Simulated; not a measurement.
Zinc-blende HgSe was calculated with LC-ωPBE (PAW).

Settings: plane-wave cutoff 460 eV, 8×8×8 k mesh, Fermi–Dirac smearing 0.01 eV, scalar-relativistic PAW data made under PBE.

The direct gap at Γ against volume; x = 100 ln(V/27.845 Å³). One gap is withheld.

```
V (Å³/atom)      x  gap (eV)
-----------  -----  --------
26.453       -5.13         ?
27.149       -2.53     4.072
27.519       -1.18     4.038
27.845        0.00     4.009
28.542        2.47     3.945
28.984        4.01     3.905
```

### Question
Fit a straight line to the rows shown, give the volume deformation potential and predict the withheld gap.

### Answer
Means of the 5 rows: x̄ = 0.554, ȳ = 3.9938 eV. Σ(x − x̄)(y − ȳ) = -0.7266 and Σ(x − x̄)² = 28.440, so the slope is -0.0255 eV per unit of x, and dE_g/d ln V = 100 × (-0.0255) eV. At x = -5.13: 3.9938 + (-0.0255) × (-5.13 − (0.554)) = 4.139 eV. The run gives 4.134 eV, 0.005 eV below the line.

Real HgSe is a zero-gap semimetal with inverted bands at Γ, so the wide gap here is a failure of LC-ωPBE, and the slope describes this calculation, not the material. Spin–orbit coupling is not included; it would split the p-like top of the valence band and narrow this gap, by far too little to close it.
